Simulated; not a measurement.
One change: `C=NC(C)O` becomes `CC(O)Cl`.

PBE0-D4/def2-TZVP geometries, multiplicity 1. Each molecule was computed in one conformer, which needn't be the lowest.

| property | `C=NC(C)O` |
| --- | --- |
| LUMO energy (PBE/def2-TZVPP) / eV | -1.72 |
| HOMO–LUMO gap (ωB97M-V/def2-TZVPP) / eV | 11.72 |
| HOMO energy (PBE0/def2-TZVPP) / eV | -7.69 |
| LUMO energy (ωB97M-V/def2-TZVPP) / eV | 1.64 |
| HOMO–LUMO gap (PBE0/def2-TZVPP) / eV | 7.12 |
| LUMO energy (B3LYP/def2-TZVPP) / eV | -0.86 |

Question: Give the same properties after the change, and the shifts. (An estimate is asked.)

Answer: the program gave:
| property | `CC(O)Cl` | shift |
| --- | --- | --- |
| LUMO energy (PBE/def2-TZVPP) / eV | -0.34 | 1.38 |
| HOMO–LUMO gap (ωB97M-V/def2-TZVPP) / eV | 13.05 | 1.33 |
| HOMO energy (PBE0/def2-TZVPP) / eV | -8.39 | -0.70 |
| LUMO energy (ωB97M-V/def2-TZVPP) / eV | 2.33 | 0.69 |
| HOMO–LUMO gap (PBE0/def2-TZVPP) / eV | 9.08 | 1.96 |
| LUMO energy (B3LYP/def2-TZVPP) / eV | 0.35 | 1.21 |

With PBE0 the HOMO falls by 0.70 eV and the LUMO rises by 1.27 eV, so the gap widens by about 1.97 eV. PBE moves the HOMO by -0.67 eV and ωB97M-V by -0.64 eV.

B3LYP here is the variant with VWN-RPA as its local correlation; programs differ in this.

Positive LUMOs are unbound, so they and the gaps depend on the basis.

Wall times of runs on species here (9 to 12 atoms): PBE0-D4/def2-TZVPP single point (2 runs), 2 to 5.5 s each on 2 to 4 threads; PBE0-D4/def2-TZVP vibrational analysis, 3.3 min on 2 threads. They ran on Arm Neoverse N1 or Arm Neoverse V2. The hosts were shared, so the times are rough. The program was a development build.
